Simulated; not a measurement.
Input file:

```yaml
crystal:
  periodic: [false, false, false]
  atoms:
    - {symbol: N, position_ang: [0.084376, 0.005225, -1.327702]}
    - {symbol: C, position_ang: [-0.080498, 0.013599, -0.141509]}
    - {symbol: S, position_ang: [-0.003878, -0.018825, 1.469211]}
basis:
  gaussian: {orbitals: cc-pVDZ}
magnetization: {spin_polarized: true, initial_magnetization: 1}
correlation: {method: ccsd_t, electrons: outside_noble_gas}
accuracy: high
```

```sh
$ dft run in.yaml --threads 1 --pin off --events-out ev --progress --plain --max-ram 2393MiB
```

Output:

```
919 factors; integrals over basis functions are off by at most 3.7e-9 eV
mean field evaluation 1: about -13325.7461 eV, gradient 2.0e1 eV
mean field evaluation 2: about -13325.7512 eV, gradient 2.0e1 eV
mean field evaluation 4: about -13328.3257 eV, gradient 3.0e0 eV
mean field evaluation 8: about -13328.5801 eV, gradient 4.6e-1 eV
mean field evaluation 16: about -13328.6043 eV, gradient 3.6e-6 eV
mean field evaluation 32: about -13328.6042 eV, gradient 2.5e-2 eV
mean field evaluation 64: about -13328.5832 eV, gradient 5.9e-1 eV
mean field evaluation 96: about -13328.6040 eV, gradient 1.5e-2 eV
mean field evaluation 128: about -13328.5651 eV, gradient 9.2e-1 eV
mean field evaluation 160: about -13323.8841 eV, gradient 1.3e0 eV
...
cycle   7  -10.85881293 eV  change   -4.3e-9 eV  update   5.6e-8
cycle   8  -10.85881298 eV  change   -4.8e-8 eV  update   3.7e-8
cycle   9  -10.85881254 eV  change    4.3e-7 eV  update   1.3e-7
cycle  10  -10.85881257 eV  change   -2.6e-8 eV  update   5.4e-8
cycle  11  -10.85881251 eV  change    6.3e-8 eV  update   2.6e-8
cycle  12  -10.85881250 eV  change    4.0e-9 eV  update   1.5e-8
cycle  13  -10.85881250 eV  change   4.2e-10 eV  update   7.5e-9
cycle  14  -10.85881250 eV  change    1.9e-9 eV  update   4.0e-9
cycle  15  -10.85881250 eV  change  -6.5e-10 eV  update   2.1e-9
cycle  16  -10.85881250 eV  change   7.7e-10 eV  update  9.6e-10
perturbative correction -0.47172788 eV, -0.0173356799 hartree
Total energy: -13339.93481796 eV, -490.2335624273 hartree
```

Ran on 1 thread of Arm Neoverse V1, shared host: 11 s wall, 0.18 GiB peak host memory.
